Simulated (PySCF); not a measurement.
Donors bound to In(CH3)3. Isolated molecules, 0 K electronic values unless said otherwise. One relaxed conformer stands for each flexible species; it need not be the lowest. Strings in code marks are SMILES.

The numbers are results of PBE-D3(BJ)/def2-TZVP // B3LYP-D3(BJ)/def2-SVP (PySCF 2.14.0), not measurements. 

```json
[
 {"species": "adduct with NH3 ([In(CH3)3(NH3)])", "LUMO (eV)": "-0.95", "HOMO (eV)": "-5.27", "S1 oscillator strength": "0.006"},
 {"species": "adduct with O(CH3)2 ([In(CH3)3(O(CH3)2)])", "LUMO (eV)": "-0.42", "HOMO (eV)": "-5.38", "S1 oscillator strength": "0.003"},
 {"species": "free base NCH (`C#N`)", "LUMO (eV)": "-0.94", "HOMO (eV)": "-8.99", "S1 oscillator strength": "0.000"},
 {"species": "free base CH3CN (`CC#N`)", "LUMO (eV)": "-0.28", "HOMO (eV)": "-8.07", "S1 oscillator strength": "0.000"}
]
```
